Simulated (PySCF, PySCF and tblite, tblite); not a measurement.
# Ethylamine (C₂H₇N): conformers and averaged spectra, part 2 of 2

PySCF and tblite. Atoms count from 0. The steps go on from the part before.

## 10. Couplings, conformer 2: B3LYP/pcJ-1

The job: settings as JSON, then the geometry in Å.

```
{"job": {"xc": "B3LYP", "basis": "pcJ-1", "kind": "j"}, "charge": 0, "multiplicity": 1}
C     -1.041096    -0.034333     0.418263
C      0.098722     0.041778    -0.579887
N      1.339081     0.401312     0.081249
H     -1.139811     0.917868     0.960763
H     -1.996613    -0.259157    -0.079352
H     -0.861875    -0.826500     1.164330
H     -0.128297     0.822656    -1.326078
H      0.143933    -0.913784    -1.147785
H      2.096457     0.477608    -0.594167
H      1.613657    -0.333601     0.731620
```

Log:

```text
coarse grid: 7576 points
cycle   1  E = -135.1188940679  dE =  4.296e-02  |g| = 4.410e-01  |ddm| = 2.163e+00
cycle   2  E = -135.0883587015  dE =  3.054e-02  |g| = 5.814e-01  |ddm| = 8.086e-01
cycle   3  E = -135.1653154585  dE = -7.696e-02  |g| = 3.871e-02  |ddm| = 4.583e-01
cycle   4  E = -135.1654930320  dE = -1.776e-04  |g| = 2.276e-02  |ddm| = 3.791e-02
cycle   5  E = -135.1656013736  dE = -1.083e-04  |g| = 4.547e-03  |ddm| = 1.736e-02
cycle   6  E = -135.1656056973  dE = -4.324e-06  |g| = 6.473e-04  |ddm| = 3.271e-03
final grid: 71016 points
cycle   7  E = -135.1877807538  dE = -5.034e-05  |g| = 5.591e-03  |ddm| = 1.167e-02
cycle   8  E = -135.1877757448  dE =  5.009e-06  |g| = 7.273e-03  |ddm| = 9.237e-03
cycle   9  E = -135.1877882853  dE = -1.254e-05  |g| = 3.115e-04  |ddm| = 5.262e-03
cycle  10  E = -135.1877882881  dE = -2.769e-09  |g| = 2.796e-04  |ddm| = 3.701e-04
cycle  11  E = -135.1877883039  dE = -1.579e-08  |g| = 2.896e-05  |ddm| = 1.870e-04
cycle  12  E = -135.1877883040  dE = -1.653e-10  |g| = 3.961e-06  |ddm| = 2.563e-05
converged SCF energy = -135.1877883040

Indirect spin-spin couplings (Hz)
  i      j    bonds     total        FC       PSO       DSO        SD
  0 C    1 C    1     39.680    39.968    -0.454     0.166         -
  0 C    2 N    2     -4.639    -4.813     0.139     0.009     0.027
  0 C    3 H    1    135.267   133.580     1.111     0.577         -
  0 C    4 H    1    130.971   129.128     1.291     0.552         -
  0 C    5 H    1    129.645   127.754     1.309     0.583         -
  0 C    6 H    2     -4.740    -4.682     0.184    -0.242         -
  0 C    7 H    2     -0.705    -0.625     0.158    -0.238         -
  0 C    8 H    3     13.159    13.222     0.579    -0.642         -
  0 C    9 H    3      1.203     1.201     0.102    -0.100         -
  1 C    2 N    1     -4.544    -3.779     0.023    -0.065    -0.722
  1 C    3 H    2     -5.170    -5.165     0.206    -0.211         -
  1 C    4 H    2     -0.954    -0.931     0.201    -0.224         -
  1 C    5 H    2     -4.795    -4.773     0.195    -0.217         -
  1 C    6 H    1    137.854   136.438     0.606     0.810         -
  1 C    7 H    1    132.509   131.033     0.661     0.814         -
  1 C    8 H    2     -2.129    -2.102     0.432    -0.458         -
  1 C    9 H    2     -2.953    -3.010     0.487    -0.430         -
  2 N    3 H    3     -1.224    -1.269     0.029     0.007     0.009
  2 N    4 H    3     -9.028    -9.079    -0.146     0.208    -0.011
  2 N    5 H    3     -1.977    -1.938    -0.098     0.036     0.022
  2 N    6 H    2     -3.715    -3.626    -0.198     0.106     0.003
  2 N    7 H    2      0.602     0.596    -0.194     0.166     0.034
  2 N    8 H    1    -64.556   -61.159    -2.975    -0.221    -0.202
  2 N    9 H    1    -63.306   -59.885    -2.992    -0.233    -0.196
  3 H    4 H    2    -13.467   -13.521     2.807    -2.753         -
  3 H    5 H    2    -13.305   -13.388     2.646    -2.563         -
  3 H    6 H    3      4.904     5.024     0.530    -0.649         -
  3 H    7 H    3     15.164    15.297     2.823    -2.956         -
  3 H    8 H    4     -0.389    -0.248     1.973    -2.114         -
  3 H    9 H    4     -0.358    -0.216     0.767    -0.910         -
  4 H    5 H    2    -14.425   -14.509     2.709    -2.624         -
  4 H    6 H    3      3.555     3.677     0.477    -0.600         -
  4 H    7 H    3      2.084     2.198     0.419    -0.533         -
  4 H    8 H    4      3.383     3.489     2.046    -2.152         -
  4 H    9 H    4     -0.600    -0.473     1.722    -1.849         -
  5 H    6 H    3     16.471    16.613     2.827    -2.969         -
  5 H    7 H    3      5.138     5.275     0.558    -0.695         -
  5 H    8 H    4     -0.402    -0.267     2.029    -2.164         -
  5 H    9 H    4     -0.153    -0.155    -1.078     1.081         -
  6 H    7 H    2    -12.205   -12.254     2.156    -2.106         -
  6 H    8 H    3      3.002     3.156     0.638    -0.793         -
  6 H    9 H    3     18.112    18.257     3.671    -3.816         -
  7 H    8 H    3      1.848     2.073     0.816    -1.041         -
  7 H    9 H    3      3.289     3.503     0.782    -0.996         -
  8 H    9 H    2    -10.546   -11.230     5.030    -4.346         -
```

Run time: 6.8 s. Hardware: 1 thread of Arm Neoverse V1, shared host; peak memory 0.65 GiB.

In short: HOMO -6.46 eV, LUMO 1.18 eV; dipole 1.37 D.

## 11. The ensemble: properties at wB97X-D/pcSseg-2

The job: settings as JSON, then the geometry in Å.

```
{"job": {"study": "conf", "smiles": "CCN", "search": {"seed": 5093, "n_embed": 90, "ff_keep": 14, "window": 3.0, "nmax": 8, "temps": [200, 250, 298.15, 350, 400], "t_ref": 298.15, "order": 0.001, "geom": true}, "level": {"nmr": {"xc": "wB97X-D", "basis": "pcSseg-2"}, "sp": {"xc": "B3LYP", "basis": "def2-TZVP"}, "j": {"xc": "B3LYP", "basis": "pcJ-1", "top": 4}}, "kind": "conf"}, "charge": 0, "multiplicity": 1}
C     -1.041096    -0.034333     0.418263
C      0.098722     0.041778    -0.579887
N      1.339081     0.401312     0.081249
H     -1.139811     0.917868     0.960763
H     -1.996613    -0.259157    -0.079352
H     -0.861875    -0.826500     1.164330
H     -0.128297     0.822656    -1.326078
H      0.143933    -0.913784    -1.147785
H      2.096457     0.477608    -0.594167
H      1.613657    -0.333601     0.731620
```

Log:

```text
conformer  sym    E(xTB)   E(DFT)   G(298.15 K)  weight  dipole/D
    1     Cs      0.000    0.000    0.470   0.3113    1.317
    2     C1      1.093    0.128    0.000   0.6887    1.302

mean shielding (ppm) by class
class atoms           200 K      250 K   298.15 K      350 K      400 K
  0 C  0            162.571    162.572    162.574    162.576    162.578
  1 C  1            142.853    142.853    142.853    142.853    142.854
  2 N  2            221.489     221.49    221.492    221.493    221.494
  3 H  3,4,5         30.316     30.316     30.316     30.316     30.316
  4 H  6,7           28.673     28.673     28.673     28.673     28.673
  5 H  8,9           30.987     30.987     30.987     30.987     30.986
```

The search (ETKDG and KDG, MMFF94s, GFN2-xTB) embedded 90 structures, kept 2 distinct ones after the force field and 2 after xTB; 2 were carried on (window 3.0 kcal/mol at the search's own energies). Energies: B3LYP/def2-TZVP with D3(BJ).

Conformer by conformer (298 K):

| no. | group | mirror pair | ΔE xTB | ΔE DFT | ΔG | weight (%) | μ (D) | C0–C1–N2–H8 (°) | A, B, C (GHz) |
| --- | --- | --- | --- | --- | --- | --- | --- | --- | --- |
| 1 | Cs | no | 0.00 | 0.00 | 0.47 | 31.1 | 1.32 | -58 | 32.05, 8.81, 7.87 |
| 2 | C1 | yes | 1.09 | 0.13 | 0.00 | 68.9 | 1.30 | -178 | 32.87, 8.98, 7.90 |

Energies in kcal/mol. ΔG holds xTB vibrations and rotation, symmetry numbers and mirror pairs.

Weights (%) by temperature:

| no. | 200 K | 250 K | 298 K | 350 K | 400 K |
| --- | --- | --- | --- | --- | --- |
| 2 | 68.8 | 68.8 | 68.9 | 68.9 | 68.9 |
| 1 | 31.2 | 31.2 | 31.1 | 31.1 | 31.1 |

Other ways of weighting, at the same temperature:

| scheme | 2 | 1 | mean μ (D) |
| --- | --- | --- | --- |
| DFT free energy | 69 | 31 | 1.31 |
| DFT energy, symmetry counted | 62 | 38 | 1.31 |
| DFT energy alone | 45 | 55 | 1.31 |
| xTB energy, symmetry counted | 24 | 76 | 1.31 |
| xTB free energy | 30 | 70 | 1.31 |
| lowest conformer only | 100 | 0 | 1.30 |
| equal weights | 50 | 50 | 1.31 |

Shifts against references run at the same level ($^{1}$H TMS 31.36, $^{13}$C TMS 184.4, $^{15}$N NH3 260.1 ppm of shielding), by class of atoms, at 298 K:

| atoms | environment | no. 2 | no. 1 | average |
| --- | --- | --- | --- | --- |
| C1 | sp3 CH2 bonded to N | 41.4 | 42.0 | 41.6 |
| C0 | methyl carbon | 20.1 | 25.7 | 21.8 |
| H6, H7 | hydrogen on an sp3 CH2 bonded to N | 2.73 | 2.58 | 2.68 |
| H3, H4, H5 | hydrogen on a methyl carbon | 1.06 | 1.00 | 1.04 |
| H8, H9 | hydrogen on an amine nitrogen | 0.41 | 0.27 | 0.37 |
| N2 | amine nitrogen | 37.2 | 41.7 | 38.6 |

Couplings (Hz, B3LYP/pcJ-1; one pair named for each class), from conformers that hold 100 % of the weight:

| pair | bonds | no. 2 | no. 1 | average |
| --- | --- | --- | --- | --- |
| C1–H6 | 1 | 135.2 | 138.1 | 136.1 |
| C0–H3 | 1 | 132.0 | 130.4 | 131.5 |
| N2–H8 | 1 | -63.9 | -64.2 | -64.0 |
| C0–C1 | 1 | 39.7 | 34.9 | 38.2 |
| C1–N2 | 1 | -4.5 | -3.9 | -4.3 |
| H3–H4 | 2 | -13.7 | -13.9 | -13.8 |
| H6–H7 | 2 | -12.2 | -16.5 | -13.5 |
| H8–H9 | 2 | -10.6 | -10.2 | -10.4 |
| C1–H3 | 2 | -3.6 | -3.4 | -3.6 |
| C0–N2 | 2 | -4.6 | 1.3 | -2.8 |
| C1–H8 | 2 | -2.5 | -2.8 | -2.6 |
| N2–H6 | 2 | -1.6 | -3.5 | -2.1 |
| C0–H6 | 2 | -2.7 | -0.3 | -2.0 |
| H6–H8 | 3 | 6.6 | 10.7 | 7.8 |
| H3–H6 | 3 | 7.9 | 7.6 | 7.8 |
| C0–H8 | 3 | 7.2 | 1.7 | 5.5 |
| N2–H3 | 3 | -4.1 | -1.0 | -3.1 |

Effective distances for nuclear Overhauser effects, ⟨r⁻⁶⟩^(−1/6) over all pairs of two classes (Å): H6···H8 2.52; H3···H6 2.62; H3···H8 3.07.

## 12. What came out

What follows sums up all 2 parts.

| quantity | value |
| --- | --- |
| conformers | 2; the first in weight is no. 2 (C1), 69 % at 298 K |
| root-mean-square dipole | 1.31 D |
| averaged $^{13}$C shifts (wB97X-D/pcSseg-2) | 41.6, 21.8 ppm |
| averaged $^{1}$H shifts (wB97X-D/pcSseg-2) | 2.68, 1.04, 0.37 ppm |

**Reading.** Conformer 2 leads with 69 % at 298 K, and its share goes from 69 % at 200 K to 69 % at 400 K. It is not the lowest in DFT energy (no. 1 is): its mirror image counts too, which doubles its weight. Among conformers over 5 %, C0 differs by 5.6 ppm, while the average moves by 0.0 ppm from 200 to 400 K. Among vicinal couplings, C0–H8 differs most between the conformers listed (7.2 for no. 2, 1.7 for no. 1; average 5.5 Hz). Protons on O, N, S or Se exchange and bind to solvent, so their values hold for the lone molecule only.
